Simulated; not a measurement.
# Abstraction of F: SiH2(SiH3)F + C2H2N → SiH3(SiH2) + C2H2FN

Gas-phase species: SiH2(SiH3)F, singlet; C2H2N `[CH2]C#N`, doublet; SiH3(SiH2), doublet; C2H2FN (fluoroacetonitrile) `N#CCF`, singlet. A radical takes F: the energy is the difference in strength between the Si–F bond broken and the C–F bond made.

Shapes, held fixed at every level: PBE0-D4/def2-TZVP. Programs: an electronic-structure code. The zero-point and thermal change to 298 K, harmonic and unscaled (PBE0-D4/def2-TZVP), is +6.2 kJ/mol.

| level | kind | ΔH(298 K) (kJ/mol) |
| --- | --- | --- |
| HF/def2-SVP | Hartree–Fock | +204.7 |
| SPW92/def2-TZVPP | LDA | +175.0 |
| B3LYP-D4/def2-TZVPP | global hybrid | +203.1 |
| BHLYP-D4/def2-TZVPP | global hybrid | +213.0 |
| r2SCAN0-D4/def2-TZVPP | global hybrid | +207.1 |
| wB97X-V/def2-TZVPP | range-separated hybrid | +197.0 |
| B2PLYP/def2-TZVPP | double hybrid | +199.6 |

B2PLYP/def2-TZVPP gives ΔH(298 K) = +199.6 kJ/mol; the levels span +175.0 to +213.0. The median of the levels is +203.1. No measured value is set beside it here. Spin contamination: C2H2N (⟨S²⟩ up to 0.93). Open shells run unrestricted.

Timing: 32 timed runs behind this (inputs of 5 to 8 atoms) took 0.5 to 85 s of wall time each (median 2 s), on 2 threads (processor not recorded). For example: BHLYP-D4/def2-TZVPP single point (4 runs), 1.1 to 4.6 s each; PBE0-D4/def2-TZVP vibrational analysis (4 runs), 23 to 85 s each. Each time covers all that its run computed. The program was a development build.
